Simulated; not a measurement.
## What a trial cell of RuW relaxes into

The calculation used DFT PBE, scalar-relativistic, plane waves, PAW. Cutoff 420 eV, Γ-centred k mesh, Gaussian smearing, no spin polarisation in the final step.

The start puts RuW on the sites of a reported FeO cell (R-3m, No. 166), with Ru in place of Fe, W in place of O, at a guessed volume.

```
Ru W
1.0
     1.74764    1.00900    2.89698
    -1.74764    1.00900    2.89698
     0.00000   -2.01800    2.89698
Ru W
1 1
Direct
  0.00000 0.00000 0.00000
  0.50000 0.50000 0.50000
```

Cell and atoms relax at zero pressure; the relaxation can't lower the symmetry of the start. After a coarse first stage the cell is made exact in the group found at 0.06 Å.

The zero of energy is the elements' standard structures at the same level; no fitted shifts are applied.

(1) Describe the relaxed structure.

(2) What are its volume, energy, density and gap?

Answers

(1) It keeps R-3m (No. 166), but not the shape of the type it started on. The result has the CuPt (L1_1) structure. Conventional cell: a = 2.780 Å, c = 13.493 Å. Around Ru lie 6 W at 2.76 Å and 6 Ru at 2.78 Å; around W lie 6 Ru at 2.76 Å and 6 W at 2.78 Å.

```cif
data_structure
_symmetry_space_group_name_H-M 'R-3m:H'
_symmetry_Int_Tables_number 166
_cell_length_a 2.7804
_cell_length_b 2.7804
_cell_length_c 13.4925
_cell_angle_alpha 90.000
_cell_angle_beta 90.000
_cell_angle_gamma 120.000
_cell_volume 90.33
loop_
_atom_site_label
_atom_site_type_symbol
_atom_site_symmetry_multiplicity
_atom_site_Wyckoff_symbol
_atom_site_fract_x
_atom_site_fract_y
_atom_site_fract_z
_atom_site_occupancy
Ru1 Ru 3 a 0.00000 0.00000 0.00000 1
W1 W 3 b 0.66667 0.33333 0.83333 1
```

(2) The volume per atom is 15.06 Å³, the density is 15.71 g/cm³ and the energy over the elements is 0.15 eV/atom. The gap on the 24×24×24 mesh is 0 eV (a metal).

The final run used a 24×24×24 mesh on its 2-atom cell and 0.10 eV smearing. The k mesh leaves about 4 meV/atom of noise in metals. Spin–orbit coupling is left out. A structure relaxed within its symmetry needn't be a true minimum. The steps took roughly 4 core-minutes in all.

Hardware used for the timed run behind this: one thread of Arm Neoverse V2. The host was shared with other jobs. The program was a development build.
